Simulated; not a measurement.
C4H6, SMILES `C=C1CC1` (charge 0, multiplicity 1).

Cartesian coordinates (Å):
```xyz
10

C      1.6275     0.2359     0.3200
C      0.3496     0.0507     0.0687
C     -0.8302    -0.8041     0.1888
C     -0.8866     0.5552    -0.5264
H      2.2087    -0.5036     0.8582
H      2.1407     1.1339    -0.0030
H     -0.8922    -1.6977    -0.4218
H     -1.3193    -0.8871     1.1527
H     -1.4125     1.3637    -0.0314
H     -0.9856     0.5530    -1.6059
```
Charge 0, spin multiplicity 1.

Frozen-core energies in 6-31g from the program at a geometry from B3LYP-D3(BJ)/def2-TZVP; the HF reference has <S^2> = 0.00 and the T1 diagnostic is 0.008.

```
level     energy (Ha)  difference from CCSDT(Q) (mHa)
--------  -----------  ------------------------------
HF         -154.82358                          407.75
MP2        -155.17645                           54.88
CCSD       -155.21872                           12.61
CCSD(T)    -155.22994                            1.39
CCSDT      -155.23051                            0.83
CCSDT(Q)   -155.23133                            0.00
```
